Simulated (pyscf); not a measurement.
Routes from •H₂C–CH₃ (SMILES [CH2]C) + CH₃• (SMILES [CH3])

Candidate steps break at most two bonds and form at most two. Each was searched with GFN2-xTB (tblite) first. Optimised with ωB97X-D3(BJ)/def2-SVP in PySCF. Correlated levels are frozen-core, on RHF or UHF. ΔMP2 is the change of the MP2 total energy from the triple- to the quadruple-zeta basis. Energies: CCSD(T)/def2-TZVPP + ΔMP2(QZVPP), kcal/mol, from the separated reactants, triplet surface; ΔG‡ with ideal gas, 1 atm, RRHO with modes under 100 cm⁻¹ raised to 100, one conformer, R ln 2 for chiral ones without a mode under 150 cm⁻¹.

```tsv
products	type	ΔE‡	ΔE	ΔG‡ 298 K	ΔG‡ 900 K	ν‡ (cm⁻¹)
H₃C–CH₃ + CH₂ [triplet]	hydrogen abstraction (C–H broken, C–H formed)	18.2	+7.7	26.9	46.1	1432i
H₃C–CH₃ + CH₂ [triplet]	substitution at C (C–C broken, C–C formed)	52.2	+7.7	63.2	83.1	1225i
```

Plain bond fissions and candidates not yet searched are not listed, and one of them may be faster. Each barrier is that of the saddle found; lower ones may exist. The CCSD(T) − MP2 part came from the unnamed code, without density fitting, on the same reference. A UHF reference is spin-contaminated (<S²> up to 2.13), which harms MP2 most.
